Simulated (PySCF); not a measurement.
**Field gradients at the hydrogen positions**

Compound: C5H10O.
Geometry (PBE0-D3(BJ)/def2-SVP, Å), atoms numbered from 1 in this order:
```
atom  x, y, z in Å
C1     2.2373   -0.6765    0.4482
C2     1.4527    0.1148    1.1901
O3     0.2419    0.6154    0.9060
C4    -0.3810    0.2853   -0.3303
C5    -1.3930    1.3788   -0.6010
C6    -1.0107   -1.0956   -0.2587
H7     1.9617   -1.0538   -0.5376
H8     3.2110   -0.9644    0.8454
H9     1.7755    0.4581    2.1786
H10    0.3891    0.3040   -1.1241
H11   -2.1488    1.4045    0.1988
H12   -0.8997    2.3605   -0.6396
H13   -1.9042    1.2044   -1.5589
H14   -1.4951   -1.3484   -1.2138
H15   -0.2625   -1.8692   -0.0369
H16   -1.7743   -1.1179    0.5338
```

Level: PBE0/pcSseg-1 (PySCF, non-relativistic); Q(2H) = 0.00286 b; rigid geometry, the same for H and D, with no vibrational averaging.

Question: Rank these positions by the coupling χzz of a deuteron there, largest first.
A. H13 (methyl hydrogen)
B. H10 (methine hydrogen)
C. H8 (vinylic hydrogen)

Answer: C (212 kHz), A (197 kHz), B (180 kHz).

What are Vzz, η and χzz (234.96 MHz × Q × Vzz) at all hydrogens?

| atom | bonded to | bond length (Å) | Vzz (au) | η | χzz (kHz) |
| --- | --- | --- | --- | --- | --- |
| H7 | C1 | 1.091 | 0.3158 | 0.09 | 212 |
| H8 | C1 | 1.090 | 0.3159 | 0.10 | 212 |
| H9 | C2 | 1.095 | 0.2952 | 0.09 | 198 |
| H10 | C4 | 1.106 | 0.2672 | 0.06 | 180 |
| H11 | C5 | 1.101 | 0.2903 | 0.03 | 195 |
| H12 | C5 | 1.099 | 0.2930 | 0.03 | 197 |
| H13 | C5 | 1.100 | 0.2930 | 0.03 | 197 |
| H14 | C6 | 1.100 | 0.2926 | 0.03 | 197 |
| H15 | C6 | 1.099 | 0.2915 | 0.03 | 196 |
| H16 | C6 | 1.101 | 0.2906 | 0.03 | 195 |

How does χzz go with the bond length over the 10 C–H bonds?

A straight-line fit has a slope of -18.4 kHz for each 0.01 Å, with a correlation coefficient of -0.96, over lengths from 1.090 to 1.106 Å. The longer bonds have the smaller couplings here.

The structure is a single PBE0-D3(BJ)/def2-SVP conformer in the gas phase; no vibrational or solvent corrections. A larger basis could move these couplings by a tenth or more.

These values come from a run that also computed NMR shieldings. The run took 14 s of wall time (with the writing of density and orbital grids) on an x86-64 server with one thread, no GPU, shared host.
